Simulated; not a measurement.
Input file:

```yaml
crystal:
  periodic: [false, false, false]
  atoms:
    - {symbol: B, position_ang: [0.000000, 0.000000, 0.170490]}
    - {symbol: C, position_ang: [0.000000, 0.000000, -2.438637]}
    - {symbol: H, position_ang: [0.000000, 0.000000, 2.268147]}
basis:
  gaussian: {orbitals: 6-31G, occupation: {up: {"A1": 5, "B1": 1}, down: {"A1": 5, "B1": 1}}}
correlation: {method: fci, electrons: outside_noble_gas}
```

```sh
$ dft run in.yaml --threads 1 --pin off --events-out ev --progress --plain --max-ram 2393MiB
```

Problem. Roughly how long does this take on 1 thread of Arm Neoverse V1, shared host, and how much host memory?

Solution. 19 s wall and 0.31 GiB.

```
445 factors; integrals over basis functions are off by at most 1.0e-7 eV
mean field evaluation 1: about -1702.4808 eV, gradient 1.2e1 eV
mean field evaluation 2: about -1703.8566 eV, gradient 2.9e0 eV
mean field evaluation 4: about -1703.9291 eV, gradient 1.1e-1 eV
mean field evaluation 8: about -1703.9292 eV, gradient 3.6e-6 eV
mean field -1703.92922920 eV, -62.6182442084 hartree, gradient 3.6e-6 eV, S^2 0.000000; 0 other end points of the search recorded, 0 dependent functions left out; unrestricted orbitals would lower it
mean field evaluation 16: about -1705.7108 eV, gradient 1.5e0 eV
unrestricted determinant -1705.89381314 eV, -62.6904413366 hartree, S^2 1.6049
2 core orbitals not correlated: weight in the atoms' cores, before any rotation towards them, 1.000 or more for the frozen orbitals, at most 0.000 for the correlated occupied ones
reference -1703.92922920 eV, -62.6182442084 hartree; 4, 4 occupied and 14, 14 virtual orbitals, 445 factors
state -1709.03553808 eV, -62.8058975984 hartree
Total energy: -1709.03553808 eV, -62.8058975984 hartree
```

Natural occupations: 1.9463 1.8714 1.5602 0.8137 0.8136 0.4108 0.2228 0.2227 0.1041 0.0090 0.0056 0.0054 0.0054 0.0032 0.0021 0.0021 0.0013 0.0006.
